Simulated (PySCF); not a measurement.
An unknown is described by computed data only.

Elements present: C, H, N and O. Monoisotopic mass: 84.0324 u.

| Item | Value |
| --- | --- |
| 13C NMR | chemical shifts (computed TMS as zero) by class: 160.5 (1 C), 122.0 (1 C), 24.2 (1 C) ppm [GIAO PBE0/pcSseg-1] |
| 1H NMR | chemical shifts (computed TMS as zero) by class: 6.03 (1 H), 4.54 (1 H), 2.84 (2 H) ppm [GIAO PBE0/pcSseg-1] |
| NMR, other nuclei | isotropic shieldings of nuclei other than C and H, by class: -48 (1 N), 149 (1 N), -82 (1 O) ppm [GIAO PBE0/pcSseg-1] |
| Dipole | 0.81 D [B3LYP/def2-SVPD] |
| Couplings | largest of the computed one-bond spin–spin couplings (means over like bonds): 13C–1H +144.9 (×2), 15N–1H -98.5, 15N–1H -97.0, 13C–13C +64.9, 13C–13C +50.9, 17O–13C +28.3, 15N–13C -21.4, 15N–13C -18.5 Hz [B3LYP/pcJ-1, spin–dipole term left out for some pairs] |
| Rotational structure | rotational constants A, B, C: 9.312, 2.387, 1.923 GHz [PBE0-D3(BJ)/def2-SVP] |
| UV, strongest line | among the 10 lowest singlet transitions: S7 at 7.39 eV (168 nm, f = 0.075) [TDDFT B3LYP/def2-SVPD] |
| Polarisability | 51.8 au [B3LYP/def2-SVPD] |
| Valence photoelectron | vertical ionisation energy: 10.43 eV [ΔSCF B3LYP/def2-SVPD] |
| UV, first state | lowest singlet excitation: 5.75 eV (216 nm, f = 0.000) [TDDFT B3LYP/def2-SVPD] |

Electronic properties: PySCF, gas phase, density fitting. Levels stand in brackets. One conformer (not necessarily the lowest) at the PBE0-D3(BJ)/def2-SVP geometry, without solvent, vibrations or thermal averaging. Each NMR value is the plain mean over a class of atoms that symmetry, rotation or inversion makes alike.

Question: Which formula fits the mass and the elements?

Answer: C3H4N2O (calculated 84.0324). No other formula that holds each of these elements comes within 0.0003 u with a fitting electron parity and a possible valence count.

Question: What is the compound? Reason from the data.

Answer: Numbering: `[N:1]#[C:2][CH2:3][C:4]([NH2:5])=[O:6]`. Its formula, C3H4N2O, gives 3 degrees of unsaturation: 0 rings and 3 π bonds in the structure found. 3 carbons fall into 3 classes; from least to most shielded: amide carbonyl carbon [C4] (160.5 ppm), nitrile carbon [C2] (122.0 ppm), sp3 carbon next to a carbonyl [C3] (24.2 ppm). Hydrogen classes from least to most shielded: 1 H on an amide nitrogen, N5 (6.03 ppm), 1 H on an amide nitrogen, N5 (4.54 ppm), 2 H on an sp3 carbon next to a carbonyl, C3 (2.84 ppm). The other shieldings belong to: -48 ppm, nitrile nitrogen [N1]; 149 ppm, amide nitrogen [N5]; -82 ppm, amide oxygen [O6]. The couplings run between: +144.9 Hz, sp3 carbon next to a carbonyl [C3] and its hydrogen (with 1 like pair); -98.5 Hz, amide nitrogen [N5] and its hydrogen; -97.0 Hz, amide nitrogen [N5] and its hydrogen; +64.9 Hz, nitrile carbon [C2] and sp3 carbon next to a carbonyl [C3]; +50.9 Hz, sp3 carbon next to a carbonyl [C3] and amide carbonyl carbon [C4]; +28.3 Hz, amide oxygen [O6] and amide carbonyl carbon [C4]; -21.4 Hz, amide nitrogen [N5] and amide carbonyl carbon [C4]; -18.5 Hz, nitrile nitrogen [N1] and nitrile carbon [C2]. S1 is mainly HOMO→LUMO (weight 0.93); the largest Löwdin shares of the orbital it empties are 0.68 on the amide oxygen, 0.10 on the amide carbonyl carbon, 0.08 on the sp3 carbon next to a carbonyl and 0.06 on the amide nitrogen, of the orbital it fills 0.32 on the amide carbonyl carbon, 0.21 on the amide oxygen, 0.15 on the amide nitrogen and 0.11 on the sp3 carbon next to a carbonyl. By its constants the optimised geometry is an asymmetric top. Structure: `N#CCC(N)=O` (2-cyanoacetamide). Computed isomers that give other values at the same levels: `Cc1ncon1` (smallest rotational constant: 2.737 GHz; this holds for the one conformer computed); `Cc1ncno1` (rotational constant A: 9.773 GHz; this holds for the one conformer computed); `[H]/N=C(\C#N)OC` (lowest singlet excitation: 5.40 eV (229 nm, f = 0.003)). The assignments are read from this structure; whether some other isomer fits the data as well wasn't checked.

The values belong to the conformer `[N:1]#[C:2][CH2:3][C:4]([NH2:5])=[O:6]`: C2–C3–C4–N5 -4°, H–N5–C4–C3 2°, H–N5–C4–C3 179°.

Wall-clock times with 10 atoms in the input: PBE0/pcSseg-1 NMR shielding, 8.5 s; B3LYP/pcJ-1 indirect spin-spin coupling, 21 s; PBE0-D3(BJ)/def2-SVP geometry optimisation (3 runs), 15 to 61 s each; TDDFT B3LYP/def2-SVPD (2 runs), 48 to 68 s each. They ran on one thread of Arm Neoverse V1 (where recorded). This isn't a like-for-like benchmark. Some hosts were shared, so the times are rough.
